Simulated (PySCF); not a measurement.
A molecule has these computed properties:

```
Item                                                                                                  Value
-----------------------------------------------------------------------------------------------  ----------
dipole moment (ωB97X/def2-TZVPD, PySCF; gas phase, geometry PBE0-D3(BJ)/def2-SVP)                    0.18 D
mean static polarisability (ωB97X/def2-TZVPD, PySCF; gas phase, geometry PBE0-D3(BJ)/def2-SVP)   79.2 bohr³
dipole moment (PBE/def2-TZVPD, PySCF; gas phase, geometry PBE0-D3(BJ)/def2-SVP)                      0.25 D
dipole moment (r2SCAN/def2-TZVPD, PySCF; gas phase, geometry PBE0-D3(BJ)/def2-SVP)                   0.20 D
mean static polarisability (PBE/def2-TZVPD, PySCF; gas phase, geometry PBE0-D3(BJ)/def2-SVP)     84.9 bohr³
mean static polarisability (r2SCAN/def2-TZVPD, PySCF; gas phase, geometry PBE0-D3(BJ)/def2-SVP)  81.0 bohr³
```

Question: Identify it.
A. C2H6In (SMILES [CH3][In][CH3], multiplicity 2)
B. CH4N (SMILES C[NH], multiplicity 2)
C. CH2 (SMILES [CH2], singlet, an excited state)
D. C2H5N cation (SMILES of the neutral molecule C=NC, charge +1, multiplicity 2)

Answer: A, C2H6In (SMILES [CH3][In][CH3], multiplicity 2). The others differ: C2H5N cation (SMILES of the neutral molecule C=NC, charge +1, multiplicity 2) has mean static polarisability 31.6 bohr³ (PBE/def2-TZVPD, PySCF; gas phase, geometry PBE0-D3(BJ)/def2-TZVP) and mean static polarisability 30.0 bohr³ (ωB97X/def2-TZVPD, PySCF; gas phase, geometry PBE0-D3(BJ)/def2-TZVP); CH2 (SMILES [CH2], singlet, an excited state) has dipole moment 1.78 D (r2SCAN/def2-TZVPD, PySCF; gas phase, geometry B3LYP-D3(BJ)/def2-TZVPD) and dipole moment 1.73 D (PBE/def2-TZVPD, PySCF; gas phase, geometry B3LYP-D3(BJ)/def2-TZVPD); CH4N (SMILES C[NH], multiplicity 2) has dipole moment 1.97 D (PBE/def2-TZVPD, PySCF; gas phase, geometry PBE0-D3(BJ)/def2-TZVP) and mean static polarisability 25.3 bohr³ (PBE/def2-TZVPD, PySCF; gas phase, geometry PBE0-D3(BJ)/def2-TZVP).
